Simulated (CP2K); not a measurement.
**CH3BO (Borane carbonyl): BLYP-D3(BJ)/DZVP-MOLOPT-SR-GTH (core potential)**

Aim: the vertical singlet–triplet gap of CH3BO (Borane carbonyl) at BLYP-D3(BJ)/DZVP-MOLOPT-SR-GTH (core potential), from 2 runs. 

The calculation is run with CP2K 2026.2.

1 further run of the same task is left out (set aside as unsound or not needed).

## Step 1: The system as given

CH3BO has 6 atoms, charge 0, and is taken as a singlet. SMILES: `[BH3-]C#[O+]`. Geometry: relaxed at PBE0-D4/def2-TZVP.

Bond lengths: B1–C2 1.512 Å, C2–O3 1.127 Å, B1–H4 1.209 Å, B1–H5 1.209 Å, B1–H6 1.209 Å. Angles: B1–C2–O3 179.9°, C2–B1–H4 104.6°, C2–B1–H5 104.5°, C2–B1–H6 104.5°, H4–B1–H5 113.9°, H4–B1–H6 113.9°, H5–B1–H6 113.9°.

## Step 2: The energy at BLYP-D3(BJ)/DZVP-MOLOPT-SR-GTH (core potential)

The input, molecule.xyz:

```xyz
6

B     -0.275160     0.419730    -0.199910
C      0.494180    -0.755680     0.359250
O      1.068320    -1.631140     0.776320
H     -1.437140     0.121710    -0.050320
H      0.069540     0.485120    -1.356800
H      0.080260     1.360240     0.471460
```

The input, molecule.inp:

```
&GLOBAL
   PROJECT_NAME molecule
   RUN_TYPE ENERGY
   PRINT_LEVEL MEDIUM
&END

&FORCE_EVAL
   METHOD Quickstep
   &DFT
      BASIS_SET_FILE_NAME BASIS_MOLOPT
      POTENTIAL_FILE_NAME GTH_POTENTIALS
      CHARGE 0
      MULTIPLICITY 1
      &QS
         METHOD GPW
         EPS_DEFAULT 1.0E-10
      &END
      &MGRID
         CUTOFF 400
         REL_CUTOFF 50
         NGRIDS 4
      &END
      &POISSON
         PERIODIC NONE
         POISSON_SOLVER MULTIPOLE
      &END
      &SCF
         SCF_GUESS ATOMIC
         EPS_SCF 1.0E-06
         MAX_SCF 80
         ADDED_MOS 5
         &DIAGONALIZATION
            ALGORITHM STANDARD
         &END
         &MIXING
            METHOD DIRECT_P_MIXING
            ALPHA 0.4
         &END
      &END
      &XC
         &XC_FUNCTIONAL BLYP
         &END
         &VDW_POTENTIAL
            POTENTIAL_TYPE PAIR_POTENTIAL
            &PAIR_POTENTIAL
               TYPE DFTD3(BJ)
               PARAMETER_FILE_NAME dftd3.dat
               REFERENCE_FUNCTIONAL BLYP
               R_CUTOFF 15
            &END
         &END
      &END
      &PRINT
         &MOMENTS
            PERIODIC F
            REFERENCE COM
            MAX_MOMENT 1
         &END
         &MO ON
            ENERGIES T
            OCCUPATION_NUMBERS T
            NDIGITS 6
            &EACH
               QS_SCF 0
            &END
            ADD_LAST NUMERIC
         &END
         &HIRSHFELD OFF
         &END
      &END
   &END
   &SUBSYS
      &CELL
         ABC [angstrom] 9.5 10 9.1
         PERIODIC NONE
      &END
      &TOPOLOGY
         COORD_FILE_NAME molecule.xyz
         COORD_FILE_FORMAT XYZ
         &CENTER_COORDINATES
         &END
      &END
      &KIND B
         BASIS_SET DZVP-MOLOPT-SR-GTH-q3
         POTENTIAL GTH-BLYP-q3
      &END
      &KIND C
         BASIS_SET DZVP-MOLOPT-SR-GTH-q4
         POTENTIAL GTH-BLYP-q4
      &END
      &KIND O
         BASIS_SET DZVP-MOLOPT-SR-GTH-q6
         POTENTIAL GTH-BLYP-q6
      &END
      &KIND H
         BASIS_SET DZVP-MOLOPT-SR-GTH-q1
         POTENTIAL GTH-BLYP-q1
      &END
   &END
&END
```

The run is started by

```bash
OMP_NUM_THREADS=1 cp2k.psmp molecule.inp > molecule.out
```

The log of the run:

```text
CP2K| version string:                                       CP2K version 2026.2
[...]
 GLOBAL| Method name                                                        CP2K
[...]
 GLOBAL| Run type                                                         ENERGY
[...]
 DFT| Spin restricted Kohn-Sham (RKS) calculation                            RKS
 DFT| Multiplicity                                                             1
[...]
 DFT| Charge                                                                   0
[...]
 FUNCTIONAL| BECKE88:
 FUNCTIONAL| LYP:
[...]
 QS| Method:                                                                 GPW
[...]
 QS| Density cutoff [a.u.]:                                                200.0
[...]
 QS| Relative density cutoff [a.u.]:                                        25.0
[...]
                             - Atoms:                                          6
[...]
                             - Spherical basis functions:                     54
[...]
 Number of electrons:                                                         16
[...]
     1 P_Mix/Diag. 0.40E+00    0.7     1.39735953       -25.6238584382 -2.56E+01
[...]
    14 DIIS/Diag.  0.13E-05    0.7     0.00000094       -26.2461852278 -8.67E-13
  *** SCF run converged in    14 steps ***
[...]
  Overlap energy of the core charge distribution:               0.00000851006827
  Self energy of the core charge distribution:                -65.28892642539380
  Core Hamiltonian energy:                                     19.46584104394961
  Hartree energy:                                              26.80354877133914
  Exchange-correlation energy:                                 -7.22100524488539
  Dispersion energy:                                           -0.00565188285524
  Total energy:                                               -26.24618522777741
[...]
                     Mulliken Population Analysis
 #  Atom  Element  Kind  Atomic population                           Net charge
       1     B        1          3.631562                             -0.631562
       2     C        2          3.527850                              0.472150
       3     O        3          6.108669                             -0.108669
       4     H        4          0.910618                              0.089382
       5     H        4          0.910609                              0.089391
       6     H        4          0.910691                              0.089309
 # Total charge                             16.000000                  0.000000
[...]
  Dipole moment [Debye]
    X=  0.6071401E+00 Y= -0.9327422E+00 Z=  0.4416101E+00  Total=      1.1973498
 ENERGY| Total FORCE_EVAL ( QS ) energy [hartree]            -26.246185227777406
[...]
```

Wall time 11 s (1 thread of Arm Neoverse V2, shared host); peak memory 0.77 GiB.

## Step 3: The triplet

The input, qs.inp:

```
&GLOBAL
  PROJECT qs
  RUN_TYPE ENERGY
  PRINT_LEVEL MEDIUM
&END GLOBAL

&FORCE_EVAL
  METHOD Quickstep
  &DFT
    BASIS_SET_FILE_NAME BASIS_MOLOPT
    POTENTIAL_FILE_NAME GTH_POTENTIALS
    MULTIPLICITY 3
    UKS T
    &QS
      METHOD GPW
      EPS_DEFAULT 1.0E-10
    &END QS
    &MGRID
      CUTOFF 400
      REL_CUTOFF 50
      NGRIDS 4
    &END MGRID
    &POISSON
      PERIODIC NONE
      POISSON_SOLVER MULTIPOLE
    &END POISSON
    &SCF
      SCF_GUESS ATOMIC
      EPS_SCF 1.0E-06
      MAX_SCF 40
      &OT
        MINIMIZER DIIS
        PRECONDITIONER FULL_SINGLE_INVERSE
      &END OT
      &OUTER_SCF
        EPS_SCF 1.0E-06
        MAX_SCF 5
      &END OUTER_SCF
    &END SCF
    &XC
      &XC_FUNCTIONAL BLYP
      &END XC_FUNCTIONAL
      &VDW_POTENTIAL
        POTENTIAL_TYPE PAIR_POTENTIAL
        &PAIR_POTENTIAL
          TYPE DFTD3(BJ)
          PARAMETER_FILE_NAME dftd3.dat
          REFERENCE_FUNCTIONAL BLYP
          R_CUTOFF 15
        &END PAIR_POTENTIAL
      &END VDW_POTENTIAL
    &END XC
    &PRINT
      &MOMENTS
        PERIODIC F
        REFERENCE COM
        MAX_MOMENT 1
      &END MOMENTS
      &MO_CUBES
        NLUMO 3
        NHOMO -1
        WRITE_CUBE F
      &END MO_CUBES
      &HIRSHFELD OFF
      &END HIRSHFELD
    &END PRINT
  &END DFT
  &SUBSYS
    &CELL
      ABC 9.5 10 9.1
      PERIODIC NONE
    &END CELL
    &COORD
      B     -0.275160     0.419730    -0.199910
      C      0.494180    -0.755680     0.359250
      O      1.068320    -1.631140     0.776320
      H     -1.437140     0.121710    -0.050320
      H      0.069540     0.485120    -1.356800
      H      0.080260     1.360240     0.471460
    &END COORD
    &TOPOLOGY
      &CENTER_COORDINATES
      &END CENTER_COORDINATES
    &END TOPOLOGY
    &KIND B
      BASIS_SET DZVP-MOLOPT-SR-GTH-q3
      POTENTIAL GTH-BLYP-q3
    &END KIND
    &KIND C
      BASIS_SET DZVP-MOLOPT-SR-GTH-q4
      POTENTIAL GTH-BLYP-q4
    &END KIND
    &KIND O
      BASIS_SET DZVP-MOLOPT-SR-GTH-q6
      POTENTIAL GTH-BLYP-q6
    &END KIND
    &KIND H
      BASIS_SET DZVP-MOLOPT-SR-GTH-q1
      POTENTIAL GTH-BLYP-q1
    &END KIND
  &END SUBSYS
&END FORCE_EVAL
```

The run is started by

```bash
OMP_NUM_THREADS=1 cp2k.psmp -i qs.inp > qs.out 2>&1
```

The log of the run, cut to the lines that bear on the results:

```text
CP2K| version string:                                       CP2K version 2026.2
[...]
 GLOBAL| Method name                                                        CP2K
[...]
 GLOBAL| Run type                                                         ENERGY
[...]
 DFT| Spin unrestricted (spin-polarized) Kohn-Sham calculation               UKS
 DFT| Multiplicity                                                             3
[...]
 DFT| Charge                                                                   0
[...]
 FUNCTIONAL| BECKE88:
 FUNCTIONAL| LYP:
[...]
 QS| Method:                                                                 GPW
[...]
 QS| Density cutoff [a.u.]:                                                200.0
[...]
 QS| Relative density cutoff [a.u.]:                                        25.0
[...]
                             - Atoms:                                          6
[...]
                             - Spherical basis functions:                     54
[...]
 Number of electrons:                                                          9
[...]
     1 OT DIIS     0.80E-01    1.3     0.11355994       -24.3731551194 -2.44E+01
[...]
    23 OT DIIS     0.80E-01    1.4     0.00000091       -26.0213250822 -3.51E-09
  *** SCF run converged in    23 steps ***
[...]
  Overlap energy of the core charge distribution:               0.00000851006827
  Self energy of the core charge distribution:                -65.28892642539380
  Core Hamiltonian energy:                                     19.87042234213249
  Hartree energy:                                              26.68219916899018
  Exchange-correlation energy:                                 -7.27937679516905
  Dispersion energy:                                           -0.00565188285524
  Total energy:                                               -26.02132508222715
[...]
                     Mulliken Population Analysis
 #  Atom  Element  Kind  Atomic population (alpha,beta) Net charge  Spin moment
       1     B        1         1.838571     1.603509    -0.442080     0.235062
       2     C        2         2.220034     1.489373     0.290593     0.730661
       3     O        3         3.296368     2.872468    -0.168836     0.423900
[...]
  Dipole moment [Debye]
    X= -0.5603416E+00 Y=  0.1330645E+01 Z= -0.2407119E+00  Total=      1.4637423
[...]
 HOMO - LUMO gap [eV] :    0.397372
 ENERGY| Total FORCE_EVAL ( QS ) energy [hartree]            -26.021325082227150
[...]
```

Run time: 2.5 min. Hardware: 1 thread of Arm Neoverse V2, shared host; peak memory 0.99 GiB.

## Step 4: Results

Level: BLYP-D3(BJ)/DZVP-MOLOPT-SR-GTH (core potential).

| quantity | value |
| --- | --- |
| singlet: total energy | -26.24619 Eh |
| singlet: dipole moment | 1.20 D |
| singlet: HOMO energy | -8.11 eV |
| singlet: LUMO energy | -2.19 eV |
| singlet: HOMO–LUMO gap | 5.92 eV |
| singlet: dispersion energy | -14.84 kJ/mol |
| triplet: total energy | -26.02133 Eh |
| triplet: dipole moment | 1.46 D |
| triplet: HOMO energy (highest over α and β) | -1.89 eV |
| triplet: dispersion energy | -14.84 kJ/mol |
| triplet: ⟨S²⟩ | 2.007 |
| vertical energy of the triplet above the singlet | 6.119 eV |

In words: At this shape the triplet lies 6.12 eV (590 kJ/mol) above the singlet.
